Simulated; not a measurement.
# Nudged elastic band run: H₄OSi

Input:

```yaml
crystal:
  periodic: [false, false, false]
  atoms:
    - { symbol: Si, position_ang: [0.302185, -0.020954, 0.082492] }
    - { symbol: O, position_ang: [0.594221, -0.113772, 1.719349] }
    - { symbol: H, position_ang: [-0.172545, -0.17193, 2.295649] }
    - { symbol: H, position_ang: [1.633883, 0.054778, -0.574982] }
    - { symbol: H, position_ang: [-0.500551, 1.190315, -0.278103] }
    - { symbol: H, position_ang: [-0.436693, -1.219839, -0.425805] }
basis:
  gaussian: { orbitals: def2-SVP }
hamiltonian:
  xc: pbe0
neb:
  order_check: false
  images: 5
  f_tol: 0.05
  max_iterations: 60
  final_atoms:
    - { symbol: Si, position_ang: [0.03855587, 0.18743927, -0.73570415] }
    - { symbol: O, position_ang: [0.94129156, 0.14024298, 1.12612708] }
    - { symbol: H, position_ang: [0.40662928, -0.30329467, 1.79808504] }
    - { symbol: H, position_ang: [1.78919987, -0.3207119, 1.0881258] }
    - { symbol: H, position_ang: [-1.02474696, 1.10174268, -0.1225533] }
    - { symbol: H, position_ang: [-0.73042962, -1.08682035, -0.33548046] }
  initial_path:
    images:
      - { positions_ang: [[0.302185, -0.020954, 0.082492], [0.594221, -0.113772, 1.719349], [-0.172545, -0.17193, 2.295649], [1.633883, 0.054778, -0.574982], [-0.500551, 1.190315, -0.278103], [-0.436693, -1.219839, -0.425805]] }
      - { positions_ang: [[0.20224976, -0.01389349, 0.05460506], [0.74036877, -0.07603966, 1.67001443], [-0.07455365, -0.20860496, 2.16501369], [1.63250492, 0.03645964, -0.27454139], [-0.56125415, 1.19085619, -0.34885296], [-0.51881566, -1.21017973, -0.44763883]] }
      - { positions_ang: [[0.10231453, -0.00683297, 0.02671812], [0.88651655, -0.03830732, 1.62067987], [0.02343771, -0.24527991, 2.03437837], [1.63112685, 0.01814128, 0.02589921], [-0.62195731, 1.19139739, -0.41960291], [-0.60093832, -1.20052046, -0.46947266]] }
      - { positions_ang: [[0.00237929, 0.00022754, -0.00116881], [1.03266432, -0.00057498, 1.5713453], [0.12142906, -0.28195487, 1.90374306], [1.62974877, -0.00017708, 0.32633982], [-0.68266046, 1.19193858, -0.49035287], [-0.68306098, -1.1908612, -0.4913065]] }
      - { positions_ang: [[0.01443815, 0.06263145, -0.24601393], [1.00220673, 0.04636434, 1.42293922], [0.2164958, -0.28906814, 1.86852372], [1.68289914, -0.10702202, 0.58026848], [-0.79668929, 1.16187328, -0.36775301], [-0.69885052, -1.15618091, -0.43936448]] }
      - { positions_ang: [[0.02649701, 0.12503536, -0.49085904], [0.97174915, 0.09330366, 1.27453315], [0.31156254, -0.2961814, 1.83330438], [1.73604951, -0.21386696, 0.83419714], [-0.91071813, 1.13180798, -0.24515316], [-0.71464007, -1.12150063, -0.38742247]] }
      - { positions_ang: [[0.03855587, 0.18743927, -0.73570415], [0.94129156, 0.14024298, 1.12612708], [0.40662928, -0.30329467, 1.79808504], [1.78919987, -0.3207119, 1.0881258], [-1.02474696, 1.10174268, -0.1225533], [-0.73042962, -1.08682035, -0.33548046]] }
```

Command:

```bash
$ dft run input.yaml --threads 1 --pin off --max-ram 2048MiB --backend cpu --events-out ev --progress --plain --runs-dir out
```

Output, in part (warnings, iteration lines, the closing report on the highest movable image, with atoms numbered from 0):

```
NEB end point (image 0): max|allowed force component| = 2.246e-2 eV/Å (the criterion of neb.relax_end_points is 1.000e-2)
NEB end point (image 6): max|allowed force component| = 1.690e-3 eV/Å (the criterion of neb.relax_end_points is 1.000e-2)
NEB iter   1: max|band force component| = 5.544e0 eV/Å  barrier→ = 4.7717 eV  barrier← = 2.4949 eV  Δτ_max = 0.1910 Å  (153 SCF iters)
NEB iter   2: max|band force component| = 3.014e0 eV/Å  barrier→ = 3.6920 eV  barrier← = 1.4152 eV  Δτ_max = 0.1912 Å  (125 SCF iters)
NEB iter   3: max|band force component| = 1.472e0 eV/Å  barrier→ = 3.2853 eV  barrier← = 1.0085 eV  Δτ_max = 0.1932 Å  (124 SCF iters)
NEB iter   4: max|band force component| = 9.138e-1 eV/Å  barrier→ = 3.1722 eV  barrier← = 0.8954 eV  Δτ_max = 0.1896 Å  (128 SCF iters)
NEB iter   5: max|band force component| = 9.010e-1 eV/Å  barrier→ = 3.1094 eV  barrier← = 0.8327 eV  Δτ_max = 0.0994 Å  (123 SCF iters)
NEB iter   6: max|band force component| = 6.766e-1 eV/Å  barrier→ = 2.9803 eV  barrier← = 0.7035 eV  Δτ_max = 0.1001 Å  (118 SCF iters)
NEB iter   7: max|band force component| = 1.188e0 eV/Å  barrier→ = 2.8442 eV  barrier← = 0.5674 eV  CI = image 4  Δτ_max = 0.1011 Å  (125 SCF iters)
NEB iter   8: max|band force component| = 1.219e0 eV/Å  barrier→ = 3.1260 eV  barrier← = 0.8492 eV  CI = image 4  Δτ_max = 0.0649 Å  (118 SCF iters)
NEB iter   9: max|band force component| = 1.091e0 eV/Å  barrier→ = 3.2837 eV  barrier← = 1.0069 eV  CI = image 4  Δτ_max = 0.0322 Å  (112 SCF iters)
NEB iter  10: max|band force component| = 9.315e-1 eV/Å  barrier→ = 3.3134 eV  barrier← = 1.0366 eV  CI = image 4  Δτ_max = 0.0633 Å  (109 SCF iters)
NEB iter  11: max|band force component| = 4.263e-1 eV/Å  barrier→ = 3.2883 eV  barrier← = 1.0116 eV  CI = image 4  Δτ_max = 0.0893 Å  (109 SCF iters)
NEB iter  12: max|band force component| = 2.326e-1 eV/Å  barrier→ = 3.2573 eV  barrier← = 0.9806 eV  CI = image 4  Δτ_max = 0.0590 Å  (109 SCF iters)
NEB iter  13: max|band force component| = 8.466e-2 eV/Å  barrier→ = 3.2463 eV  barrier← = 0.9695 eV  CI = image 4  Δτ_max = 0.0160 Å  (108 SCF iters)
NEB iter  14: max|band force component| = 5.386e-2 eV/Å  barrier→ = 3.2458 eV  barrier← = 0.9690 eV  CI = image 4  Δτ_max = 0.0091 Å  (109 SCF iters)
NEB iter  15: max|band force component| = 3.959e-2 eV/Å  barrier→ = 3.2455 eV  barrier← = 0.9687 eV  CI = image 4  Δτ_max = 0.0000 Å  (211 SCF iters)
Total energy: -9977.44111206 eV, -366.6641979156 hartree
Atom 0 at     0.163977     0.040049    -0.334512 Å, force     0.009724    -0.004468     0.012233 eV/Å
Atom 1 at     0.674023     0.194414     1.506146 Å, force    -0.009579     0.000182    -0.009373 eV/Å
Atom 2 at     0.579958    -0.654559     1.964348 Å, force     0.000726    -0.001755     0.012415 eV/Å
Atom 3 at     1.516678     0.004759     0.549759 Å, force    -0.005592    -0.001459    -0.015501 eV/Å
Atom 4 at    -0.705764     1.245613    -0.546073 Å, force    -0.001340    -0.004701     0.002525 eV/Å
Atom 5 at    -0.808372    -1.111678    -0.321068 Å, force     0.006061     0.012200    -0.002300 eV/Å
Dipole moment:    -0.002176    -0.284268     0.189436 e Å
```

The forces met the threshold. Beside the main top the profile has a ripple of under 15 meV (maxima at images 1, 4), which may be a very shallow well or noise. Neighbouring images differ by up to 2.1 eV, so the band resolves the path poorly. A vibrational analysis at the climbing image gives one clearly imaginary mode, 1479i cm⁻¹: a first-order saddle point. The orbitals stay closed-shell, which can raise the energy where a bond breaks towards radicals; this wasn't checked here.

Final band (atoms are numbered from 1 in the order of the input):

| image | path coordinate (Å) | energy (kJ/mol) | Si1–H4 (Å) | O2–H4 (Å) |
| --- | --- | --- | --- | --- |
| 0 | 0.00 | 0.0 | 1.49 | 2.52 |
| 1 | 0.63 | 2.4 | 1.49 | 2.60 |
| 2 | 1.27 | 1.6 | 1.49 | 2.56 |
| 3 | 1.90 | 114.1 | 1.48 | 1.98 |
| 4 | 2.54 | 313.1 | 1.62 | 1.29 |
| 5 | 3.23 | 227.8 | 2.31 | 0.97 |
| 6 | 3.93 | 219.7 | 2.58 | 0.97 |

Time of the run: 73 s on 1 thread of Arm Neoverse V2 (shared host), peak memory 0.094 GiB.
